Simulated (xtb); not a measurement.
xtb input:

```bash
xtb mol.xyz --gfn 1 --sp --chrg -1 --uhf 0
```
mol.xyz:
```
8

O      0.00099809     0.01389308     1.14711140
C      0.00924645     1.12452499     0.24677396
C     -0.00831003    -1.06235820     0.31731738
C      0.00561935     0.80061591    -1.07178213
C     -0.00608590    -0.66131746    -0.98413576
H      0.01719716     2.05952955     0.79186404
H     -0.01570943    -2.02795876     0.80476096
H     -0.01229172    -1.35150690    -1.82255693
```

**Question.** Which total energy does the run end on?

**Answer.** -14.88176 Eh (GFN1-xTB).
